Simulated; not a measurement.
`C/C(F)=C/CF` + H₂ → `C=C(C)F` + `CF` at 500 K and 1 bar (hydrogenolysis of a C–C bond).

Calculated with an electronic-structure code (gas phase, PBE0-D4/def2-TZVP geometries, no zero-point term in ΔE). CCSD(T)/CBS adds triple-zeta CCSD(T) − MP2 to the extrapolated MP2 energy (def2 sets, frozen cores). This one scheme is used for every species. Each species was taken in one conformer, which may not be the lowest.

```
      species  CCSD(T)/CBS energy (Eh)  H − E (kJ/mol)  S (J/(mol·K))
`C/C(F)=C/CF`               -355.37707           291.7          402.8
           H₂                 -1.17544            41.0          145.5
    `C=C(C)F`               -216.93493           222.3          328.8
         `CF`               -139.63461           122.2          244.8
```

H − E and S are ideal-gas, rigid-rotor, harmonic terms from PBE0-D4/def2-TZVP, for one conformer and one mirror image of each species. For small species the MP2-based limit differs from directly extrapolated CCSD(T) by up to some mEh (0.8 for H₂); such offsets cancel only in part. 1 Eh = 2625.50 kJ/mol, R = 8.31446 J/(mol·K).

Task: By hand: ΔE, ΔH, ΔS and ΔG.

Result: ΔE = (-216.93493) + (-139.63461) − (-355.37707) − (-1.17544) = -0.01703 Eh = -44.7 kJ/mol. Δ(H − E) = 222.3 + 122.2 − 291.7 − 41.0 = 11.8, so ΔH = -32.9 kJ/mol. ΔS = 328.8 + 244.8 − 402.8 − 145.5 = 25.3 J/(mol·K). ΔG = -32.9 − 500 × (25.3)/1000 = -45.5 kJ/mol.

Task: By hand: the equilibrium constant, and the temperature at which ΔG would vanish if ΔH and ΔS stayed fixed.

Result: log₁₀ K = −ΔG/(RT ln 10) = 4.8. ΔH and −TΔS have one sign here, so there is no such temperature.

TΔS isn't small against ΔH here. A doubt of 5 kJ/mol in ΔE shifts log₁₀ K by 0.5 here. Other conformers and mirror images would add mixing entropy, several J/(mol·K) or more a flexible species. These are equilibria of isolated gas molecules and say nothing of rates. Largest T1 diagnostic: 0.011 (customary marks: 0.02 for closed shells, 0.045 for open ones).

Wall times of runs on species here (2 to 12 atoms): PBE0-D4/def2-TZVP relaxation (4 runs), 0.15 to 36 s each; PBE0-D4/def2-TZVP vibrational analysis (4 runs), 0.15 s to 2.8 min each. They ran on 2 to 4 threads of Arm Neoverse V1 (where recorded). Some hosts were shared with other jobs. The program was a development build.
